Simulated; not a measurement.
**Structure relaxation of Te3Au**

These are results of DFT PBE, scalar-relativistic, plane waves, PAW, not measurements. Cutoff 420 eV, Γ-centred k mesh, Gaussian smearing, no spin polarisation in the final step.

Te3Au was placed on the Cu3Au (L1_2) structure type (Pm-3m, No. 221), with Te in place of Cu, at a guessed volume.

```xyz
4
Lattice="4.9767 0.0000 0.0000 0.0000 4.9767 0.0000 0.0000 0.0000 4.9767" Properties=species:S:1:pos:R:3 pbc="T T T"
Te    0.0000    2.4884    2.4884
Te    2.4884    0.0000    2.4884
Te    2.4884    2.4884    0.0000
Au    0.0000    0.0000    0.0000
```

Cell and atoms relax at zero pressure; the relaxation can't lower the symmetry of the start. After a coarse first stage the cell is made exact in the group found at 0.06 Å.

Formation energies are uncorrected and refer to the elements' standard structures at the same level.

Task: Describe the relaxed structure.

Result: It keeps Pm-3m (No. 221). The result has the Cu3Au (L1_2) structure. Conventional cell: a = 4.730 Å. Te is coordinated by 4 Au at 3.34 Å and 8 Te at 3.34 Å; around Au lie 12 Te at 3.34 Å.

```xyz
4
Lattice="4.7297 0.0000 0.0000 0.0000 4.7297 0.0000 0.0000 0.0000 4.7297" Properties=species:S:1:pos:R:3 pbc="T T T"
Te    0.0000    2.3649    2.3649
Te    2.3649    0.0000    2.3649
Te    2.3649    2.3649    0.0000
Au    0.0000    0.0000    0.0000
```

Task: What are its volume, energy, density and gap?

Result: The volume per atom is 26.45 Å³ and the density is 9.10 g/cm³. The energy over the elements is 0.48 eV/atom. The gap on the 10×10×10 mesh is 0 eV (a metal).

The final run used a 10×10×10 mesh on its 4-atom cell and 0.10 eV smearing. The k mesh leaves about 4 meV/atom of noise in metals. Spin–orbit coupling is left out. Symmetry constrained the relaxation, so the result can be a saddle point.

Cost: 3 runs of about 1.2 core-minutes in all, on Arm Neoverse V1 (shared hosts).